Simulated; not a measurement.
# HfO2 (P2₁/c, No. 14): smallest direct gap on the k points sampled by level of theory

No measured value is used here.

| level (code) | value (eV) | cell (Å³/atom) |
|---|---|---|
| LDA+SOC | 4.04 | 11.53 |
| BLYP | 4.27 | 11.53 |
| PBE+SOC | 4.23 | 11.53 |
| PBEsol | 4.05 | 11.42 |
| r²SCAN | ? | 11.53 |
| B3LYP (VWN-RPA form) | 6.17 | 11.53 |
| HSE06 | ? | 11.56 |
| PBE0 | 6.62 | 11.53 |
| r²SCAN0 | 6.98 | 11.53 |

Question: What belongs in the gaps?

Answer: 
- r²SCAN, value (eV): 4.67
- HSE06, value (eV): 5.81

At these levels the smallest gap is indirect and lower: LDA+SOC 3.96, BLYP 4.19, PBE+SOC 4.15, PBEsol 3.97, r²SCAN 4.59, B3LYP (VWN-RPA form) 6.08, HSE06 5.72, PBE0 6.53, r²SCAN0 6.89 eV. Computed values are for a static lattice. Levels without +SOC have no spin–orbit coupling; where heavier elements are present it shifts gaps, mostly down, and can invert bands.  PBEsol, r²SCAN, HSE06: relaxed within P2₁/c symmetry, that of monoclinic hafnia, the stable phase at ambient conditions. Values are at a fixed cell, not relaxed at this level and not confirmed as the measured one; PBEsol at the level's own relaxed cell; r²SCAN at the level's own relaxed cell; HSE06 at a cell relaxed at that level, close to its equilibrium volume. Cutoffs and k meshes differ between the levels. The program's density-functional and Hartree–Fock values are scalar-relativistic unless marked +SOC, with PAW data made under PBE.
